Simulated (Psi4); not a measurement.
**B3LYP/6-31G(d) (spherical functions) run of NO2F (SMILES O=[N+]([O-])F)**

What is the vertical ionisation energy of NO2F at B3LYP/6-31G* (spherical functions)? 

The results are computed with Psi4 1.11.

2 further runs of the same task are left out: 2 set aside as unsound or not needed.

## Step 1: The system as given

The species is NO2F (4 atoms), meant as a singlet with charge 0. SMILES: `O=[N+]([O-])F`. The coordinates come from a PBE0-D4/def2-TZVP relaxation.

Bond lengths: O1–N2 1.170 Å, N2–O3 1.170 Å, N2–F4 1.442 Å. Angles: O1–N2–O3 135.6°, O1–N2–F4 112.2°, O3–N2–F4 112.2°.

## Step 2: A single-point energy at B3LYP/6-31G(d) (spherical functions)

calc.inp

```
memory 2.2 GB

molecule m {
  0 1
  O      0.188290     0.469930     1.120250
  N      0.079720    -0.071800     0.089140
  O      0.476580    -1.068680    -0.376880
  F     -0.744590     0.670550    -0.832510
  symmetry c1
  no_reorient
  no_com
}

set globals {
  puream true
  e_convergence 1e-09
  d_convergence 1e-08
  scf_type pk
  dft_radial_points 99
  dft_spherical_points 590
}

energy_value, wavefunction = energy('b3lyp/6-31G*', return_wfn=True)
oeprop(wavefunction, 'QUADRUPOLE', 'LOWDIN_CHARGES', 'DIPOLE', title='B3LYP')
```

Started as:

```
$ psi4 calc.inp calc.out -n 1
```

calc.out:

```text
[...]
  Running in c1 symmetry.
[...]
  Nuclear repulsion =  124.476506262533732
[...]
  Multiplicity = 1
[...]
  Nalpha       = 16
  Nbeta        = 16
[...]
    Number of basis functions: 56
[...]
   @RKS iter   1:  -304.69940390980310    5.94196e-02   1.28994e-02 ADIIS/DIIS
[...]
   @RKS iter  12:  -304.87375732711615   -5.68434e-14   1.44071e-09 DIIS
[...]
    Orbital Energies [Eh]
    ---------------------
    Doubly Occupied:
       1A    -24.736792     2A    -19.258042     3A    -19.257958
       4A    -14.682079     5A     -1.360351     6A     -1.199526
       7A     -1.177249     8A     -0.707806     9A     -0.628645
      10A     -0.622601    11A     -0.584900    12A     -0.451960
      13A     -0.432697    14A     -0.399587    15A     -0.385797
      16A     -0.356709
[...]
  @RKS Final Energy:  -304.87375732711615
   => Energetics <=
    Nuclear Repulsion Energy =            124.4765062625337322
    One-Electron Energy =                -666.2207770021736906
    Two-Electron Energy =                 264.7316705706493849
    DFT Exchange-Correlation Energy =     -27.8611571581255575
    Empirical Dispersion Energy =           0.0000000000000000
    VV10 Nonlocal Energy =                  0.0000000000000000
    Total Energy =                       -304.8737573271161523
[...]
 Multipole Moments:
 ------------------------------------------------------------------------------------
     Multipole            Electronic (a.u.)      Nuclear  (a.u.)        Total (a.u.)
 ------------------------------------------------------------------------------------
 L = 1.  Multiply by 2.5417464519 to convert [e a0] to [Debye]
 Dipole X            :          1.5919454           -1.5577201            0.0342252
 Dipole Y            :         -1.4336697            1.4028382           -0.0308315
 Dipole Z            :          1.7799375           -1.7416661            0.0382714
 Magnitude           :                                                    0.0598886
 L = 2.  Multiply by 1.3450342976 to convert [e a0^2] to [Debye ang]
 Quadrupole XX       :        -40.0828250           25.4790773          -14.6037476
 Quadrupole XY       :         28.9876635          -28.2123330            0.7753305
[...]
```

Wall time 12 s (1 thread of AMD EPYC 7R43 (Zen 3), shared host); peak memory 0.56 GiB.

## Step 3: The doublet cation: energy and forces at UB3LYP/6-31G(d) (spherical functions)

fno2.py

```python
import psi4

psi4.set_memory(2200000000)
psi4.set_num_threads(1)
psi4.core.set_output_file('run.log', False)

molecule = psi4.geometry("""
1 2
O      0.35581653     0.88803900     2.11696569
N      0.15064897    -0.13568234     0.16845019
O      0.90060568    -2.01951251    -0.71219998
F     -1.40707118     1.26715585    -1.57321590
units au
symmetry c1
no_reorient
no_com
""")

options = {'basis': '6-31G*', 'reference': 'uks', 'puream': True, 'e_convergence': 1e-09, 'd_convergence': 1e-08, 'scf_type': 'pk', 'dft_radial_points': 99, 'dft_spherical_points': 590, 'maxiter': 100}
psi4.set_options(options)

e_tot, wfn = psi4.gradient("b3lyp", molecule=molecule, return_wfn=True)
psi4.oeprop(wfn, "MAYER_INDICES", "WIBERG_LOWDIN_INDICES", "MULLIKEN_CHARGES", title="B3LYP")
print('gradient / Eh bohr^-1')
print(e_tot.np.round(6))
print(f'energy = {wfn.energy():.10f} Eh')
```

Started as:

```
$ python fno2.py
```

run.log:

```text
[...]
  Running in c1 symmetry.
[...]
  Nuclear repulsion =  124.476506328331524
[...]
  Multiplicity = 2
[...]
  Nalpha       = 16
  Nbeta        = 15
[...]
    Number of basis functions: 56
[...]
   @UKS iter   1:  -304.25959494774941    4.99229e-01   1.04002e-02 ADIIS/DIIS
[...]
   @UKS iter  16:  -304.38892172494747   -7.95808e-13   5.78161e-09 DIIS
[...]
   @S^2 Observed:                7.643225551E-01
[...]
    Orbital Energies [Eh]
    ---------------------
    Alpha Occupied:
       1A    -25.098713     2A    -19.674679     3A    -19.674594
       4A    -15.034840     5A     -1.731045     6A     -1.565082
       7A     -1.547935     8A     -1.057011     9A     -0.991247
      10A     -0.976035    11A     -0.948746    12A     -0.814646
      13A     -0.774231    14A     -0.764051    15A     -0.754807
      16A     -0.751322
    Alpha Virtual:
      17A     -0.443353    18A     -0.362984    19A     -0.129620
      20A      0.081293    21A      0.286550    22A      0.289349
      23A      0.292803    24A      0.345875    25A      0.496595
[...]
  @UKS Final Energy:  -304.38892172494747
   => Energetics <=
    Nuclear Repulsion Energy =            124.4765063283315243
    One-Electron Energy =                -654.7374371828057065
    Two-Electron Energy =                 253.3276456333733790
    DFT Exchange-Correlation Energy =     -27.4556365038466907
    Empirical Dispersion Energy =           0.0000000000000000
    VV10 Nonlocal Energy =                  0.0000000000000000
    Total Energy =                       -304.3889217249474655
[...]
 Multipole Moments:
 ------------------------------------------------------------------------------------
     Multipole            Electronic (a.u.)      Nuclear  (a.u.)        Total (a.u.)
 ------------------------------------------------------------------------------------
 L = 1.  Multiply by 2.5417464519 to convert [e a0] to [Debye]
 Dipole X            :          1.7336961           -1.5577201            0.1759759
 Dipole Y            :         -1.5613185            1.4028382           -0.1584804
 Dipole Z            :          1.9384298           -1.7416661            0.1967637
 Magnitude           :                                                    0.3078953
[...]
  -Total Gradient:
     Atom            X                  Y                   Z
    ------   -----------------  -----------------  -----------------
       1       -0.012155525304    -0.007608708507    -0.039989939677
       2        0.047221970318    -0.042529464880     0.052800987975
       3       -0.020521657934     0.037038885308     0.003452796207
       4       -0.014544314226     0.013098863055    -0.016263316464
[...]
  Mulliken Charges: (a.u.)
   Center  Symbol    Alpha    Beta     Spin     Total
       1     O     4.22070  3.72849  0.49221  0.05082
       2     N     2.97050  3.07785 -0.10735  0.95165
       3     O     4.22069  3.72849  0.49220  0.05081
       4     F     4.58811  4.46517  0.12294 -0.05328
   Total alpha = 16.00000, Total beta = 15.00000, Total charge =  1.00000
  Mayer Bond Indices:
  Total Bond Index:
  Irrep: 1 Size: 4 x 4
[...]
```

The script printed:

```text
gradient / Eh bohr^-1
[[-0.012156 -0.007609 -0.03999 ]
 [ 0.047222 -0.042529  0.052801]
 [-0.020522  0.037039  0.003453]
 [-0.014544  0.013099 -0.016263]]
energy = -304.3889217249 Eh
```

Wall time 29 s (1 thread of AMD EPYC 7R43 (Zen 3), shared host); peak memory 0.56 GiB.

## Step 4: Outcome

Level: B3LYP/6-31G* (spherical functions).

```
                                          quantity          value
                        singlet NO2F: total energy  -304.87376 Eh
                       singlet NO2F: dipole moment         0.15 D
                         singlet NO2F: HOMO energy       -9.71 eV
                         singlet NO2F: LUMO energy       -2.45 eV
                       singlet NO2F: HOMO–LUMO gap        7.26 eV
                      doublet cation: total energy  -304.38892 Eh
doublet cation: HOMO energy (highest over α and β)      -19.57 eV
 doublet cation: LUMO energy (lowest over α and β)      -16.67 eV
                              doublet cation: ⟨S²⟩          0.764
          doublet cation: largest force on an atom     4.249 eV/Å
vertical ionisation energy (to the doublet cation)      13.193 eV
```

**Reading.** The vertical ionisation energy comes to 13.19 eV (1273 kJ/mol). The negative HOMO energy of the first species, 9.71 eV, lies 3.49 eV below that difference.
